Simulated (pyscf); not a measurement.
# Hydrogen-atom transfer to P, then capture of the other H by Si: [HSi=PH]• + hydrogen (H₂) → •H₂Si–PH₂

Gas phase, doublet surface, charge 0. Bonds broken: H3–H5. Bonds formed: P1–H3, Si2–H5. Optimised with ωB97X-D3(BJ)/def2-SVP in PySCF.

Transition state (Å):

```xyz
6

P      0.1605     0.9112    -0.4345
Si     1.4731    -0.1584     1.0017
H     -0.1271    -0.1159    -1.4434
H     -1.1071     0.9537     0.2021
H     -0.4627    -1.1918    -2.1787
H      0.9416     0.7095     2.1387
```

One imaginary mode, 810i cm⁻¹; descent along it reached the two sides named. The saddle is that of H-atom transfer from H₂ to P, not of a concerted addition: Si2–H5 is still 3.9 Å long there, and H5 binds to Si only further downhill. H5 might instead escape as a free atom, leaving HSi–PH₂.

```tsv
bond	change	reactant side (Å)	saddle	product side
H3–H5	breaks	0.761	1.346	3.2
P1–H3	forms	3.3	1.468	1.424
Si2–H5	forms	4.5	3.9	1.492
```

Electronic energies relative to the separated reactants (kcal/mol):

| level | barrier | reaction energy | reverse barrier |
|---|---|---|---|
| ωB97X-D3(BJ)/def2-TZVP | 33.1 | -39.4 | 72.6 |
| PBE/def2-TZVP | 33.6 | -32.3 | 65.9 |
| r²SCAN/def2-TZVP | 35.1 | -34.8 | 69.9 |
| B3LYP-D3(BJ)/def2-TZVP | 33.6 | -34.1 | 67.7 |
| PBE0-D3(BJ)/def2-TZVP | 32.6 | -37.3 | 69.9 |
| M06-2X/def2-TZVP | 36.7 | -34.1 | 70.8 |
| ωB97M-D3(BJ)/def2-TZVP | 32.6 | -36.1 | 68.7 |
| HF/def2-TZVP | 34.8 | -38.7 | 73.5 |

With ωB97M-D3(BJ)/def2-TZVP energies and thermal terms (ideal gas, 1 atm, RRHO with modes under 100 cm⁻¹ raised to 100, one conformer, R ln 2 for rigid chiral ones), in kcal/mol:

| T (K) | ΔH‡ | ΔG‡ | ΔH | ΔG |
|---|---|---|---|---|
| 298 | 30.2 | 36.9 | -33.1 | -25.1 |
| 600 | 30.1 | 43.8 | -33.6 | -16.8 |
| 900 | 30.5 | 50.6 | -33.5 | -8.3 |
| 1200 | 31.0 | 57.2 | -32.9 | 0.0 |

The same reactants have a lower exit, to H₂Si=PH + H• (barrier +21.9 kcal/mol at ωB97M-D3(BJ), against +32.6 kcal/mol here). [HSi=PH]• lies 5.2 kcal/mol over its isomer H₂Si=P•, and others may lie lower still (electronic energy, ωB97M-D3(BJ)). •H₂Si–PH₂ lies 7.2 kcal/mol over its isomer H₃Si–PH•, and others may lie lower still (electronic energy, ωB97M-D3(BJ)). One saddle was located; it need not be the lowest between these sides.
